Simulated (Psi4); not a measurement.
**C2HClF2 (SMILES FC(F)=CCl): HF/cc-pVDZ (sweep point 1)**

Aim: the energy change on altering one bond length of C2HClF2 at HF/cc-pVDZ (sweep point 1), from 2 runs. Input form: a Python script.

The results are computed with Psi4 1.11.

### Step 1. Starting point

C2HClF2: 6 atoms, total charge 0, spin state singlet. SMILES: `FC(F)=CCl`. Geometry: relaxed at PBE0-D4/def2-TZVP.

Bond lengths: F1–C2 1.312 Å, C2–F3 1.305 Å, C2–C4 1.321 Å, C4–Cl5 1.706 Å, C4–H6 1.079 Å. Angles: F1–C2–F3 111.1°, F1–C2–C4 123.1°, F3–C2–C4 125.8°, C2–C4–Cl5 122.3°, C2–C4–H6 120.1°, Cl5–C4–H6 117.5°.

### Step 2. The energy at HF/cc-pVDZ (sweep point 1)

job.py reads:

```python
import psi4

psi4.set_memory(1600000000)
psi4.set_num_threads(1)
psi4.set_output_file('output.dat', False)

mol = psi4.geometry("""
0 1
F      1.70266214    -1.53139626     2.53608805
C      0.50578520    -1.06240403     0.41643895
F      0.36379118    -3.08520467    -0.98781654
C     -0.41264060     1.18442364    -0.16355580
Cl    -1.96344434     1.75069897    -2.93304392
H     -0.19615357     2.74388233     1.13188926
units bohr
symmetry c1
""")

psi4.set_options({
    'basis': 'cc-pVDZ',
    'puream': True,
    'scf_type': 'pk',
})

result, w = psi4.energy("hf", molecule=mol, return_wfn=True)
print(f'hf energy: {result:.10f} Eh')
```

Run with:

```bash
$ python job.py
```

output.dat, shortened:

```text
[...]
  Running in c1 symmetry.
[...]
  Nuclear repulsion =  213.574873855641869
[...]
  Multiplicity = 1
[...]
  Nalpha       = 24
  Nbeta        = 24
[...]
    Number of basis functions: 79
[...]
   @RHF iter   1:  -734.60478365966242   -3.26924e-01   4.68229e-03 ADIIS/DIIS
[...]
   @RHF iter   9:  -734.66866282117849   -8.57187e-09   4.29190e-07 DIIS
[...]
    Orbital Energies [Eh]
    ---------------------
    Doubly Occupied:
       1A   -104.853553     2A    -26.366633     3A    -26.366045
       4A    -11.447992     5A    -11.313763     6A    -10.580445
       7A     -8.048244     8A     -8.044498     9A     -8.044378
      10A     -1.728244    11A     -1.662055    12A     -1.185384
      13A     -1.043635    14A     -0.893305    15A     -0.821465
      16A     -0.780549    17A     -0.761922    18A     -0.703146
      19A     -0.682411    20A     -0.664031    21A     -0.599620
      22A     -0.527581    23A     -0.470647    24A     -0.377566
[...]
  @RHF Final Energy:  -734.66866282117849
   => Energetics <=
    Nuclear Repulsion Energy =            213.5748738556418687
    One-Electron Energy =               -1440.5527702316132945
    Two-Electron Energy =                 492.3092335547929110
    Total Energy =                       -734.6686628211784864
[...]
 Multipole Moments:
 ------------------------------------------------------------------------------------
     Multipole            Electronic (a.u.)      Nuclear  (a.u.)        Total (a.u.)
 ------------------------------------------------------------------------------------
 L = 1.  Multiply by 2.5417464519 to convert [e a0] to [Debye]
 Dipole X            :          0.5409647           -0.4645792            0.0763855
 Dipole Y            :         -2.2794063            2.5935583            0.3141520
 Dipole Z            :         -0.1886327            0.5147756            0.3261429
 Magnitude           :                                                    0.4592335
[...]
```

The script printed:

```text
hf energy: -734.6686628212 Eh
```

It took 6 s on 1 thread of Intel Xeon at 2.70GHz, shared host; peak memory 0.37 GiB.

### Step 3. The distorted shape at the same level

run.py reads:

```python
import psi4

psi4.set_memory(1600000000)
psi4.set_num_threads(1)
psi4.core.set_output_file('run.log', False)

m = psi4.geometry("""
F      2.94325978    -1.98439951     4.75159729
C      1.74638284    -1.51540728     2.63194819
F      1.60438882    -3.53820792     1.22769270
C      0.82795705     0.73142039     2.05195344
Cl    -1.96344434     1.75069897    -2.93304392
H      1.04444407     2.29087908     3.34739850
units au
symmetry c1
""")

psi4.set_options({
    'basis': 'cc-pVDZ',
    'puream': True,
    'scf_type': 'pk',
})

energy_value = psi4.energy('hf')
print(f'hf energy: {energy_value:.10f} Eh')
```

Run with:

```bash
$ python run.py
```

run.log, shortened:

```text
[...]
  Running in c1 symmetry.
[...]
  Nuclear repulsion =  179.620000847732541
[...]
  Multiplicity = 1
[...]
  Nalpha       = 24
  Nbeta        = 24
[...]
    Number of basis functions: 79
[...]
   @RHF iter   1:  -734.35350209309638   -8.45671e-01   5.61941e-03 DIIS/ADIIS
[...]
   @RHF iter  10:  -734.47703675125467   -1.31678e-08   3.71633e-07 DIIS
[...]
    Orbital Energies [Eh]
    ---------------------
    Doubly Occupied:
       1A   -104.823441     2A    -26.418569     3A    -26.402766
       4A    -11.512967     5A    -11.403873     6A    -10.541117
       7A     -8.008324     8A     -8.005070     9A     -8.005051
      10A     -1.771049    11A     -1.703058    12A     -1.137446
      13A     -1.010862    14A     -0.939058    15A     -0.860404
      16A     -0.821042    17A     -0.794849    18A     -0.741257
      19A     -0.722199    20A     -0.699092    21A     -0.468910
      22A     -0.426899    23A     -0.425924    24A     -0.391588
[...]
  @RHF Final Energy:  -734.47703675125467
   => Energetics <=
    Nuclear Repulsion Energy =            179.6200008477325412
    One-Electron Energy =               -1372.1245126145215636
    Two-Electron Energy =                 458.0274750155342076
    Total Energy =                       -734.4770367512546727
[...]
 Multipole Moments:
 ------------------------------------------------------------------------------------
     Multipole            Electronic (a.u.)      Nuclear  (a.u.)        Total (a.u.)
 ------------------------------------------------------------------------------------
 L = 1.  Multiply by 2.5417464519 to convert [e a0] to [Debye]
 Dipole X            :          1.1859538           -0.3005266            0.8854272
 Dipole Y            :         -2.6930902            2.5336546           -0.1594356
 Dipole Z            :          0.8644089            0.8077474            1.6721563
 Magnitude           :                                                    1.8988175
[...]
```

The script printed:

```text
hf energy: -734.4770367513 Eh
```

Run time: 5.1 s. Hardware: 1 thread of Intel Xeon at 2.70GHz, shared host; peak memory 0.37 GiB.

### Step 4. What came out

At HF/cc-pVDZ (sweep point 1):

| quantity | value |
| --- | --- |
| first shape: total energy | -734.66866 Eh |
| first shape: dipole moment | 1.17 D |
| first shape: HOMO energy | -10.27 eV |
| first shape: LUMO energy | 4.57 eV |
| first shape: HOMO–LUMO gap | 14.85 eV |
| distorted shape: total energy | -734.47704 Eh |
| distorted shape: dipole moment | 4.83 D |
| distorted shape: HOMO energy | -10.66 eV |
| distorted shape: LUMO energy | -2.79 eV |
| distorted shape: HOMO–LUMO gap | 7.87 eV |
| energy change with the C4–Cl5 bond stretched from 1.706 to 3.071 Å | 5.214 eV |

**Reading.** One bond (distorted shape) is far stretched, which a spin-restricted single reference describes badly; a broken-symmetry solution may lie lower. With the C4–Cl5 bond stretched from 1.706 to 3.071 Å the energy rises by 5.21 eV (503 kJ/mol). The first shape isn't relaxed at this level, so the change isn't measured from a minimum. A restricted reference can't describe the breaking bond well at this length.
